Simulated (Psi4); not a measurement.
# A workflow on SiHF2 (SMILES F[SiH]F), part 3 of 3

Psi4 1.11. The steps go on from the part before.

**5. The energy at UB3LYP/def2-SVP (density fitting) (run 4)**

Contents of f2hsi.xyz:

```xyz
4
F2HSi
F      1.303947     0.494371    -0.610890
Si    -0.005210    -0.121398    -0.032707
F     -1.344119     0.562418    -0.441455
H      0.021484    -1.286469     0.852402
```

Contents of calc.py:

```python
import psi4

psi4.set_memory('1600 MB')
psi4.set_num_threads(1)
psi4.core.set_output_file('run.log', False)

with open('f2hsi.xyz') as f:
    atoms = ''.join(f.readlines()[2:])
geom = psi4.geometry('0 2\n' + atoms + '')

psi4.set_options({
    'basis': 'def2-SVP',
    'reference': 'uks',
})

e_tot, wfn = psi4.energy("B3LYP", return_wfn=True)
print(f'total energy {e_tot:.8f} hartree = {e_tot * 27.211386:.5f} eV')
for k, v in sorted(psi4.core.scalar_variables().items()):
    print(f'{k:45s} {v:18.10f}')
```

Command:

```console
$ python calc.py
```

run.log, cut to the lines that bear on the results:

```text
[...]
  Running in c1 symmetry.
[...]
  Nuclear repulsion =  110.414379931184527
[...]
  Multiplicity = 2
[...]
  Nalpha       = 17
  Nbeta        = 16
[...]
    Number of basis functions: 51
[...]
   @DF-UKS iter   1:  -489.46785900583262   -2.34782e-01   9.53751e-03 DIIS/ADIIS
[...]
   @DF-UKS iter   8:  -489.54400133419415   -1.13604e-08   3.20693e-07 DIIS
[...]
   @S^2 Observed:                7.555387063E-01
[...]
  @DF-UKS Final Energy:  -489.54400133419415
   => Energetics <=
    Nuclear Repulsion Energy =            110.4143799311845271
    One-Electron Energy =                -899.5928228776151627
    Two-Electron Energy =                 333.7712879203838838
    DFT Exchange-Correlation Energy =     -34.1368463081473621
    Empirical Dispersion Energy =           0.0000000000000000
    VV10 Nonlocal Energy =                  0.0000000000000000
    Total Energy =                       -489.5440013341941494
[...]
```

Standard output:

```text
total energy -489.54400133 hartree = -13321.17078 eV
CURRENT ENERGY                                   -489.5440013342
CURRENT REFERENCE ENERGY                         -489.5440013342
DD SOLVATION ENERGY                                 0.0000000000
DFT FUNCTIONAL TOTAL ENERGY                      -489.5440013342
DFT TOTAL ENERGY                                 -489.5440013342
DFT VV10 ENERGY                                     0.0000000000
DFT XC ENERGY                                     -34.1368463081
GRID ELECTRONS ALPHA                               17.0000443494
GRID ELECTRONS BETA                                16.0000408603
GRID ELECTRONS TOTAL                               33.0000852097
NUCLEAR REPULSION ENERGY                          110.4143799312
ONE-ELECTRON ENERGY                              -899.5928228776
PCM POLARIZATION ENERGY                             0.0000000000
PE ENERGY                                           0.0000000000
SCF ITERATION ENERGY                             -489.5440013342
SCF ITERATIONS                                      8.0000000000
SCF TOTAL ENERGY                                 -489.5440013342
TWO-ELECTRON ENERGY                               333.7712879204
XC GRID RADIAL POINTS                              75.0000000000
XC GRID SPHERICAL POINTS                          302.0000000000
XC GRID TOTAL POINTS                            87166.0000000000
```

Run time: 2.9 s. Hardware: 1 thread of Intel Xeon 6975P-C (Granite Rapids), shared host; peak memory 0.31 GiB.

**6. Results**

The summary covers parts 1 to 3.

| quantity | value |
| --- | --- |
| run 1, UB3LYP/def2-SVP: total energy at the end | -489.60097 Eh |
| run 1, UB3LYP/def2-SVP: dipole moment | 1.57 D |
| run 1, UB3LYP/def2-SVP: HOMO energy (highest over α and β) | -6.67 eV |
| run 1, UB3LYP/def2-SVP: LUMO energy (lowest over α and β) | -3.34 eV |
| run 1, UB3LYP/def2-SVP: ⟨S²⟩ | 0.752 |
| singlet cation, run 2: total energy | -489.24441 Eh |
| singlet cation, run 2: HOMO energy | -18.57 eV |
| singlet cation, run 2: LUMO energy | -12.58 eV |
| singlet cation, run 2: HOMO–LUMO gap | 5.98 eV |
| singlet cation, run 3: total energy at the end | -489.28916 Eh |
| singlet cation, run 3: HOMO energy | -19.23 eV |
| singlet cation, run 3: LUMO energy | -9.67 eV |
| singlet cation, run 3: HOMO–LUMO gap | 9.56 eV |
| run 4, UB3LYP/def2-SVP: total energy | -489.54400 Eh |
| run 4, UB3LYP/def2-SVP: dipole moment | 1.26 D |
| run 4, UB3LYP/def2-SVP: HOMO energy (highest over α and β) | -4.11 eV |
| run 4, UB3LYP/def2-SVP: LUMO energy (lowest over α and β) | -1.72 eV |
| run 4, UB3LYP/def2-SVP: ⟨S²⟩ | 0.756 |
| adiabatic ionisation energy (to the singlet cation, no zero-point term) | 8.485 eV |

**Reading.** The adiabatic ionisation energy (to the singlet cation, no zero-point term) is 8.48 eV (819 kJ/mol). The optimisation (run 1, UB3LYP/def2-SVP) took 5 steps and changed the energy by -0.090 eV. The optimisation (singlet cation, run 3) took 7 steps and changed the energy by -1.218 eV.
